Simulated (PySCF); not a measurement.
# n-vinylformamide (C3H5NO): NMR shifts, electronic excitations and K edges in gas and solvents, part 2 of 2

PySCF 2.14.0. Atoms count from 0. Earlier steps stand in the parts before.

### 6 Ultraviolet spectrum: CAM-B3LYP/def2-SVPD in acetone

What the job is given:

```
{"job": {"kind": "uv", "xc": "CAM-B3LYP", "basis": "def2-SVPD", "solvent": "acetone", "nstates": 6, "ntriplets": 0}, "charge": 0, "multiplicity": 1}
C     -1.677899     0.288375    -0.225861
C     -0.474173     0.297386     0.354026
N      0.706412    -0.097136    -0.260312
C      1.922904    -0.080378     0.367612
O      2.109087     0.270262     1.505641
H     -1.827768    -0.041347    -1.258033
H     -2.554099     0.617680     0.332770
H     -0.317115     0.624436     1.384872
H      0.673104    -0.415171    -1.221676
H      2.740216    -0.434345    -0.304222
```

Method: TDDFT CAM-B3LYP/def2-SVPD, vertical, IEF-PCM acetone (non-equilibrium linear response), core orbitals frozen in the response.

The log of the run:

```text
coarse grid: 8512 points
cycle   1  E = -246.8428634175  dE =  8.049e-01  |g| = 7.993e-01  |ddm| = 5.130e+00
cycle   2  E = -246.6497071353  dE =  1.932e-01  |g| = 1.318e+00  |ddm| = 2.219e+00
cycle   3  E = -246.9743872684  dE = -3.247e-01  |g| = 7.392e-02  |ddm| = 1.368e+00
cycle   4  E = -246.9752637856  dE = -8.765e-04  |g| = 4.704e-02  |ddm| = 1.314e-01
cycle   5  E = -246.9757359200  dE = -4.721e-04  |g| = 5.538e-03  |ddm| = 5.181e-02
cycle   6  E = -246.9757447544  dE = -8.834e-06  |g| = 2.621e-03  |ddm| = 1.367e-02
final grid: 82688 points
cycle   7  E = -247.0234616637  dE = -1.937e-05  |g| = 4.373e-03  |ddm| = 5.482e-02
cycle   8  E = -247.0234583554  dE =  3.308e-06  |g| = 6.255e-03  |ddm| = 1.067e-02
cycle   9  E = -247.0234659460  dE = -7.591e-06  |g| = 5.372e-04  |ddm| = 5.334e-03
cycle  10  E = -247.0234660008  dE = -5.475e-08  |g| = 2.442e-04  |ddm| = 6.615e-04
cycle  11  E = -247.0234660165  dE = -1.579e-08  |g| = 6.082e-05  |ddm| = 5.031e-04
cycle  12  E = -247.0234660178  dE = -1.291e-09  |g| = 2.197e-05  |ddm| = 1.140e-04
cycle  13  E = -247.0234660181  dE = -2.146e-10  |g| = 7.945e-06  |ddm| = 5.934e-05
converged SCF energy = -247.0234660181

Static polarisability (au): isotropic 70.365, principal 43.039 61.722 106.334

Singlet excitations
state   eV       nm        f      main configurations
  1   5.6294    220.2   0.00145   H-1->L 0.84, H-1->L+4 0.14
  2   5.7680    215.0   0.63812   H->L 0.96
  3   6.5965    188.0   0.02195   H->L+1 0.87
  4   7.1291    173.9   0.02768   H->L+2 0.56, H->L+3 0.37
  5   7.4912    165.5   0.00417   H->L+3 0.56, H->L+2 0.32
  6   7.5081    165.1   0.00719   H->L+4 0.93
```

Run time: 18 s. Hardware: 1 thread, shared host.

Key values: HOMO -8.08 eV, LUMO 0.57 eV; lowest singlet 5.63 eV.

### 7 TDDFT and polarisability: CAM-B3LYP/def2-SVPD in chloroform

Settings changed since step 6:

```diff
@@ -1,2 +1,2 @@
-{"job": {"kind": "uv", "xc": "CAM-B3LYP", "basis": "def2-SVPD", "solvent": "acetone", "nstates": 6, "ntriplets": 0}, "charge": 0, "multiplicity": 1}
+{"job": {"kind": "uv", "xc": "CAM-B3LYP", "basis": "def2-SVPD", "solvent": "chloroform", "nstates": 6, "ntriplets": 0}, "charge": 0, "multiplicity": 1}
 C     -1.677899     0.288375    -0.225861
```

Level: TDDFT CAM-B3LYP/def2-SVPD, vertical, IEF-PCM chloroform (non-equilibrium linear response), core orbitals frozen in the response.

The log of the run:

```text
coarse grid: 8512 points
cycle   1  E = -246.8357518685  dE =  8.120e-01  |g| = 8.065e-01  |ddm| = 5.130e+00
cycle   2  E = -246.6226223535  dE =  2.131e-01  |g| = 1.362e+00  |ddm| = 2.270e+00
cycle   3  E = -246.9709340611  dE = -3.483e-01  |g| = 7.585e-02  |ddm| = 1.423e+00
cycle   4  E = -246.9718508726  dE = -9.168e-04  |g| = 4.875e-02  |ddm| = 1.351e-01
cycle   5  E = -246.9723588929  dE = -5.080e-04  |g| = 5.819e-03  |ddm| = 5.425e-02
cycle   6  E = -246.9723688466  dE = -9.954e-06  |g| = 2.656e-03  |ddm| = 1.438e-02
final grid: 82688 points
cycle   7  E = -247.0201015216  dE = -1.936e-05  |g| = 4.404e-03  |ddm| = 5.517e-02
cycle   8  E = -247.0200978727  dE =  3.649e-06  |g| = 6.427e-03  |ddm| = 1.073e-02
cycle   9  E = -247.0201058388  dE = -7.966e-06  |g| = 5.564e-04  |ddm| = 5.443e-03
cycle  10  E = -247.0201058970  dE = -5.818e-08  |g| = 2.413e-04  |ddm| = 6.796e-04
cycle  11  E = -247.0201059128  dE = -1.577e-08  |g| = 5.818e-05  |ddm| = 5.202e-04
cycle  12  E = -247.0201059139  dE = -1.132e-09  |g| = 2.293e-05  |ddm| = 1.085e-04
cycle  13  E = -247.0201059141  dE = -2.041e-10  |g| = 7.670e-06  |ddm| = 5.784e-05
converged SCF energy = -247.0201059141

Static polarisability (au): isotropic 65.507, principal 39.807 57.698 99.017

Singlet excitations
state   eV       nm        f      main configurations
  1   5.5739    222.4   0.00145   H-1->L 0.84, H-1->L+4 0.15
  2   5.7478    215.7   0.64654   H->L 0.96
  3   6.5166    190.3   0.01413   H->L+1 0.90
  4   7.0772    175.2   0.03819   H->L+2 0.68, H->L+3 0.26
  5   7.4903    165.5   0.00632   H->L+4 0.93
  6   7.4993    165.3   0.00200   H->L+3 0.66, H->L+2 0.23
```

It took 17 s on 1 thread, shared host.

In short: HOMO -8.10 eV, LUMO 0.56 eV; lowest singlet 5.57 eV.

### 8 K-edge absorption: BHandHLYP/aug-pcX-1+pcseg-1

Settings changed since step 7:

```diff
@@ -1,2 +1,2 @@
-{"job": {"kind": "uv", "xc": "CAM-B3LYP", "basis": "def2-SVPD", "solvent": "chloroform", "nstates": 6, "ntriplets": 0}, "charge": 0, "multiplicity": 1}
+{"job": {"kind": "xas", "xc": "BHandHLYP", "basis": {"default": "aug-pcX-1", "H": "pcseg-1"}}, "charge": 0, "multiplicity": 1}
 C     -1.677899     0.288375    -0.225861
```

Level: core-valence-separated TDA BHandHLYP/aug-pcX-1 H:pcseg-1, K edges, non-relativistic, gas phase.

The log of the run:

```text
coarse grid: 8512 points
cycle   1  E = -246.9439064127  dE =  8.709e-01  |g| = 8.090e-01  |ddm| = 3.639e+00
cycle   2  E = -246.7398573598  dE =  2.040e-01  |g| = 1.353e+00  |ddm| = 1.506e+00
cycle   3  E = -247.0795784258  dE = -3.397e-01  |g| = 7.179e-02  |ddm| = 9.797e-01
cycle   4  E = -247.0803904875  dE = -8.121e-04  |g| = 5.019e-02  |ddm| = 9.516e-02
cycle   5  E = -247.0809258939  dE = -5.354e-04  |g| = 5.831e-03  |ddm| = 4.397e-02
cycle   6  E = -247.0809381497  dE = -1.226e-05  |g| = 2.607e-03  |ddm| = 1.060e-02
cycle   7  E = -247.0809402497  dE = -2.100e-06  |g| = 1.060e-03  |ddm| = 4.032e-03
final grid: 82688 points
cycle   8  E = -247.1180138620  dE = -6.069e-05  |g| = 3.297e-03  |ddm| = 2.789e-02
cycle   9  E = -247.1180133018  dE =  5.603e-07  |g| = 3.646e-03  |ddm| = 6.307e-03
cycle  10  E = -247.1180159424  dE = -2.641e-06  |g| = 6.846e-04  |ddm| = 3.066e-03
cycle  11  E = -247.1180160203  dE = -7.795e-08  |g| = 2.872e-04  |ddm| = 6.069e-04
cycle  12  E = -247.1180160356  dE = -1.533e-08  |g| = 6.200e-05  |ddm| = 2.341e-04
cycle  13  E = -247.1180160365  dE = -8.946e-10  |g| = 2.165e-05  |ddm| = 5.768e-05
converged SCF energy = -247.1180160365

C K edge
   eV          f      from atoms
  282.790   0.05324   C0
  283.720   0.06630   C1
  284.660   0.08205   C3
  285.540   0.01025   C0
  286.026   0.02235   C0
  286.890   0.00299   C0
  287.128   0.00909   C0
  287.453   0.01528   C1 C0
  287.460   0.00226   C0 C1
  287.527   0.00459   C1
  287.557   0.00003   C0
  287.992   0.00432   C0
  287.992   0.00409   C1
  288.094   0.00240   C0
  288.432   0.00375   C1
  288.739   0.00081   C0

N K edge
   eV          f      from atoms
  400.273   0.01839   N2
  400.618   0.02470   N2
  401.517   0.01730   N2
  402.857   0.00121   N2
  403.228   0.00165   N2
  403.478   0.00086   N2
  403.668   0.00049   N2
  403.886   0.01139   N2

O K edge
   eV          f      from atoms
  529.273   0.04355   O4
  533.331   0.00187   O4
  533.761   0.00021   O4
  534.193   0.00261   O4
  534.213   0.00229   O4
  534.693   0.00012   O4
  534.888   0.00532   O4
  534.979   0.00093   O4
```

Run time: 20 s. Hardware: 1 thread, shared host.

### 9 Side by side: NMR shifts

Shifts (ppm) of some atoms, chosen among heavy atoms and hydrogens apart, with basis size and wall time:

```
                        run     C3     C1    C0    H8    H5     N2     O4  functions  time
   PBE0/pcSseg-1 in acetone  162.7  134.9  98.6  6.86  4.87  176.0  408.7        110  13 s
PBE0/pcSseg-1 in chloroform  161.2  134.9  97.9  6.57  4.77  174.5  418.1        110  10 s
```

The continuum's effect on the ground state:

```
   solvent      ε  polarisation energy (Eh)  μ (D)
chloroform   4.71                   -0.0106   4.18
   acetone  20.49                   -0.0149   4.45
```

### 10 Comparing the runs: electronic excitations

Excitations and ground-state properties, with basis size and wall time:

```csv
run,lowest singlet (eV),brightest (eV),f,gap (eV),α (Å³),μ (D),functions,time
CAM-B3LYP/def2-SVPD,5.43,5.98,0.530,8.70,7.86,3.56,143,21 s
CAM-B3LYP/def2-SVPD in acetone,5.63,5.77,0.638,8.65,10.43,4.76,143,18 s
CAM-B3LYP/def2-SVPD in chloroform,5.57,5.75,0.647,8.66,9.71,4.43,143,17 s
```

The continuum's effect on the ground state:

```csv
solvent,ε,polarisation energy (Eh),μ (D)
chloroform,4.71,-0.0111,4.43
acetone,20.49,-0.0158,4.76
```

### 11 Summary of results

The summary covers parts 1 to 2.

| quantity | value |
| --- | --- |
| point group | Cs |
| rotational constants (main isotopes) | 20.00, 2.97, 2.58 GHz |
| ¹³C shifts against TMS (PBE0/pcSseg-1, acetone) | 162.7, 134.9, 98.6 ppm |
| ¹H shifts against TMS (PBE0/pcSseg-1, acetone) | 7.97, 7.18, 6.86, 4.87, 4.71 ppm |
| ¹⁵N shifts against NH3 (PBE0/pcSseg-1, acetone) | 176.0 ppm |
| ¹⁷O shifts against H2O (PBE0/pcSseg-1, acetone) | 408.7 ppm |
| lowest singlet (CAM-B3LYP/def2-SVPD) | 5.43 eV (228 nm), f = 0.001 |
| brightest single state of those computed | state 2, 5.98 eV, f = 0.530 |
| C K edge | first line 282.79 eV, strongest 284.66 eV (f = 0.082) |
| N K edge | first line 400.27 eV, strongest 400.62 eV (f = 0.025) |
| O K edge | first line 529.27 eV, strongest 529.27 eV (f = 0.044) |
| range of the shift of O4 | 408.7 to 418.1 ppm |
| range of the lowest singlet | 5.43 to 5.63 eV |

**Reading.** Over 4 steps the energy fell by 0.030 eV; of the close pairs, C0–H6 changed most, 1.073 to 1.090 Å. No frequency check was run at this level, so the end point may be a saddle. The most deshielded carbon is C3 (amide carbonyl carbon), at 162.7 ppm: it is a carbonyl in resonance with an O or N lone pair, the region of acids, esters and amides. At PBE0/pcSseg-1: Shielding is most anisotropic at O4 (span 725 ppm, paramagnetic term -468 ppm). The lowest singlet, at 5.43 eV, is HOMO−1→LUMO 0.82, HOMO−1→LUMO+4 0.16 and is weak; of the 6 states computed, the strongest absorption comes from state 2 at 5.98 eV. At the C edge the strongest single line lifts a 1s electron of C3 into several orbitals, led by LUMO (weight 0.54), 1.9 eV above the first line. At the N edge the strongest single line lifts a 1s electron of N2 into several orbitals, led by LUMO+1 (weight 0.70), 0.3 eV above the first line. At the O edge the strongest single line lifts a 1s electron of O4 into several orbitals, led by LUMO (weight 0.58), and it is the first line. Absolute edge energies from this method are off by several eV; spacings are better. In ppm, O4 moves most: its shift spreads over 9.5 ppm, from 408.7 (PBE0/pcSseg-1 in acetone) to 418.1 (PBE0/pcSseg-1 in chloroform). The continuum holds electrostatics alone: no hydrogen bonds to the solvent, and the gas-phase geometry is kept.
